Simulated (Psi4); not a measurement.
**PBE/def2-SVP (sweep point 7) run of C3H3N (Z-propargylimine)**

Aim: the vertical ionisation energy of C3H3N (Z-propargylimine) at PBE/def2-SVP (sweep point 7), from 2 runs. 

Program for the calculation: Psi4 1.11.

4 further runs of the same task are left out: 4 set aside as unsound or not needed.

## (1) The structure to begin with

The species is C3H3N (7 atoms), meant as a singlet with charge 0. As SMILES, `[H]/N=C\C#C`. Geometry: relaxed at PBE0-D4/def2-TZVP.

Bond lengths: N2–C3 1.269 Å, C3–C4 1.430 Å, C4–C5 1.202 Å, H1–N2 1.021 Å, C3–H6 1.092 Å, C5–H7 1.065 Å. Angles: N2–C3–C4 126.0°, C3–C4–C5 179.5°, N2–C3–H6 118.1°, C4–C3–H6 115.9°, H1–N2–C3 110.5°, C4–C5–H7 179.6°.

## (2) A single-point energy at PBE/def2-SVP (sweep point 7)

job.py reads:

```python
import psi4

psi4.set_memory(1600000000)
psi4.set_num_threads(1)
psi4.core.set_output_file('run.log', False)

molecule = psi4.geometry("""
0 1
H      0.042980    -1.921630     0.276790
N      0.571870    -1.414880     0.988450
C      0.520410    -0.165300     0.774280
C     -0.170650     0.476280    -0.301020
C     -0.748370     1.024920    -1.201350
H      1.046470     0.497080     1.464630
H     -1.262700     1.503530    -2.001770
symmetry c1
""")

psi4.set_options(dict(puream=True, scf_type='pk', dft_radial_points=99, dft_spherical_points=590, d_convergence=1e-10, e_convergence=1e-10))

e_tot, wfn = psi4.energy('pbe/def2-SVP', return_wfn=True)
print('E =', round(e_tot, 9))
```

Started as:

```sh
$ python job.py
```

run.log, shortened:

```text
[...]
  Running in c1 symmetry.
[...]
  Nuclear repulsion =   90.646063276904499
[...]
  Multiplicity = 1
[...]
  Nalpha       = 14
  Nbeta        = 14
[...]
    Number of basis functions: 71
[...]
   @RKS iter   1:  -170.11246990603186   -1.85278e-01   1.04595e-02 ADIIS/DIIS
[...]
   @RKS iter  15:  -170.43262884817383    5.68434e-14   2.97623e-11 DIIS
[...]
    Orbital Energies [Eh]
    ---------------------
    Doubly Occupied:
       1A    -13.994101     2A     -9.961856     3A     -9.919585
       4A     -9.914762     5A     -0.834497     6A     -0.693544
       7A     -0.591909     8A     -0.504920     9A     -0.466628
      10A     -0.401703    11A     -0.339069    12A     -0.270130
      13A     -0.257309    14A     -0.230973
[...]
  @RKS Final Energy:  -170.43262884817383
   => Energetics <=
    Nuclear Repulsion Energy =             90.6460632769044992
    One-Electron Energy =                -408.2456206721669787
    Two-Electron Energy =                 171.1335140902889975
    DFT Exchange-Correlation Energy =     -23.9665855432003418
    Empirical Dispersion Energy =           0.0000000000000000
    VV10 Nonlocal Energy =                  0.0000000000000000
    Total Energy =                       -170.4326288481738345
[...]
 Multipole Moments:
 ------------------------------------------------------------------------------------
     Multipole            Electronic (a.u.)      Nuclear  (a.u.)        Total (a.u.)
 ------------------------------------------------------------------------------------
 L = 1.  Multiply by 2.5417464519 to convert [e a0] to [Debye]
 Dipole X            :         -0.0481747           -0.3256763           -0.3738510
 Dipole Y            :          0.1521084            0.2743082            0.4264166
 Dipole Z            :         -0.0870726           -0.5034779           -0.5905505
 Magnitude           :                                                    0.8187463
[...]
```

Standard output:

```text
E = -170.432628848
```

Run time: 17 s. Hardware: 1 thread of Intel Xeon at 2.70GHz, shared host; peak memory 0.95 GiB.

## (3) The doublet cation at the same level

calc.py reads:

```python
import psi4

psi4.set_memory(1600000000)
psi4.set_num_threads(1)
psi4.set_output_file('psi4.out', False)

mol = psi4.geometry("""
1 2
H      0.042980    -1.921630     0.276790
N      0.571870    -1.414880     0.988450
C      0.520410    -0.165300     0.774280
C     -0.170650     0.476280    -0.301020
C     -0.748370     1.024920    -1.201350
H      1.046470     0.497080     1.464630
H     -1.262700     1.503530    -2.001770
symmetry c1
""")

options = {'basis': 'def2-SVP', 'reference': 'uks', 'puream': True, 'scf_type': 'pk', 'dft_radial_points': 99, 'dft_spherical_points': 590, 'd_convergence': 1e-10, 'e_convergence': 1e-10, 'maxiter': 100}
psi4.set_options(options)

e, wfn = psi4.energy("PBE", return_wfn=True)
print('E =', round(e, 9))
for k, v in sorted(psi4.core.scalar_variables().items()):
    print(f'{k:45s} {v:18.10f}')
```

Started as:

```sh
$ python calc.py
```

psi4.out, shortened:

```text
[...]
  Running in c1 symmetry.
[...]
  Nuclear repulsion =   90.646063276904499
[...]
  Multiplicity = 2
[...]
  Nalpha       = 14
  Nbeta        = 13
[...]
    Number of basis functions: 71
[...]
   @UKS iter   1:  -169.84403819291796    8.31539e-02   8.08947e-03 ADIIS/DIIS
[...]
   @UKS iter  23:  -170.06279584339086   -5.68434e-14   4.30943e-11 DIIS
[...]
   @S^2 Observed:                7.557916255E-01
[...]
    Orbital Energies [Eh]
    ---------------------
    Alpha Occupied:
       1A    -14.332623     2A    -10.240799     3A    -10.193026
       4A    -10.187023     5A     -1.136648     6A     -0.964018
       7A     -0.862319     8A     -0.781101     9A     -0.714653
      10A     -0.683440    11A     -0.612815    12A     -0.570308
      13A     -0.532011    14A     -0.522838
    Alpha Virtual:
      15A     -0.354937    16A     -0.265901    17A     -0.186294
      18A     -0.163968    19A     -0.123676    20A     -0.108914
      21A     -0.025632    22A      0.011290    23A      0.036668
      24A      0.084681    25A      0.184815    26A      0.198657
[...]
  @UKS Final Energy:  -170.06279584339086
   => Energetics <=
    Nuclear Repulsion Energy =             90.6460632769044992
    One-Electron Energy =                -400.5292282229038392
    Two-Electron Energy =                 163.4385131629423427
    DFT Exchange-Correlation Energy =     -23.6181440603338473
    Empirical Dispersion Energy =           0.0000000000000000
    VV10 Nonlocal Energy =                  0.0000000000000000
    Total Energy =                       -170.0627958433908589
[...]
 Multipole Moments:
 ------------------------------------------------------------------------------------
     Multipole            Electronic (a.u.)      Nuclear  (a.u.)        Total (a.u.)
 ------------------------------------------------------------------------------------
 L = 1.  Multiply by 2.5417464519 to convert [e a0] to [Debye]
 Dipole X            :          0.0393627           -0.3256763           -0.2863136
 Dipole Y            :         -0.2105584            0.2743082            0.0637498
 Dipole Z            :          0.0805537           -0.5034779           -0.4229242
 Magnitude           :                                                    0.5146886
[...]
```

Standard output:

```text
E = -170.062795843
CURRENT ENERGY                                   -170.0627958434
CURRENT REFERENCE ENERGY                         -170.0627958434
DD SOLVATION ENERGY                                 0.0000000000
DFT FUNCTIONAL TOTAL ENERGY                      -170.0627958434
DFT TOTAL ENERGY                                 -170.0627958434
DFT VV10 ENERGY                                     0.0000000000
DFT XC ENERGY                                     -23.6181440603
GRID ELECTRONS ALPHA                               13.9999999489
GRID ELECTRONS BETA                                12.9999999340
GRID ELECTRONS TOTAL                               26.9999998830
NUCLEAR REPULSION ENERGY                           90.6460632769
ONE-ELECTRON ENERGY                              -400.5292282229
PCM POLARIZATION ENERGY                             0.0000000000
PE ENERGY                                           0.0000000000
SCF ITERATION ENERGY                             -170.0627958434
SCF ITERATIONS                                     23.0000000000
SCF TOTAL ENERGY                                 -170.0627958434
TWO-ELECTRON ENERGY                               163.4385131629
XC GRID RADIAL POINTS                              99.0000000000
XC GRID SPHERICAL POINTS                          590.0000000000
XC GRID TOTAL POINTS                           387519.0000000000
```

Run time: 32 s. Hardware: 1 thread of Intel Xeon at 2.70GHz, shared host; peak memory 0.95 GiB.

## (4) What came out

Level: PBE/def2-SVP (sweep point 7).

```
                                          quantity          value
                       singlet C3H3N: total energy  -170.43263 Eh
                      singlet C3H3N: dipole moment         2.08 D
                        singlet C3H3N: HOMO energy       -6.29 eV
                        singlet C3H3N: LUMO energy       -2.35 eV
                      singlet C3H3N: HOMO–LUMO gap        3.93 eV
                      doublet cation: total energy  -170.06280 Eh
doublet cation: HOMO energy (highest over α and β)      -14.01 eV
 doublet cation: LUMO energy (lowest over α and β)      -13.66 eV
                              doublet cation: ⟨S²⟩          0.756
vertical ionisation energy (to the doublet cation)      10.064 eV
```

In words: The vertical ionisation energy comes to 10.06 eV (971 kJ/mol). The negative HOMO energy of the first species, 6.29 eV, lies 3.78 eV below that difference.
